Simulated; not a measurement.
Step by step: cohesive energy of Ir (fcc, Fm-3m) (energy to part it into free atoms)

We look at the cohesive energy of Ir (fcc, Fm-3m) (energy to part it into free atoms). Reaction: Ir (fcc) → Ir (atom). The value is per atom of the solid.

An isolated Ir atom (quartet) in a box of 11 × 11 × 12 Å.

The program with PAW potentials; structures come from PBE relaxations, nuclei static, no net charge. The program runs with its PAW set soft_1. Other levels take these structures. The lattices are those relaxed with PBE, so at other levels the solids can be strained, which adds to the spread. A dispersion term (D3(BJ), or D4 for r2SCAN) was computed beside these levels and is taken off wherever the name lacks it. Spin-orbit coupling is left out.

Total energies of the cells in eV, at zero smearing width. They compare only within one column; the weights balance every element.

```
cell       atoms  weight        r2SCAN    PBE+D3(BJ)
---------  -----  ------  ------------  ------------
Ir (fcc)       1      −1  -11950.03789  -11937.55079
Ir (atom)      1      +1  -11942.92179  -11929.49838
```

r2SCAN: − (-11950.03789) + (-11942.92179) = 7.116 eV; dividing by the one atom gives 7.12 eV/atom.

PBE+D3(BJ): − (-11937.55079) + (-11929.49838) = 8.052 eV; dividing by the one atom gives 8.05 eV/atom.
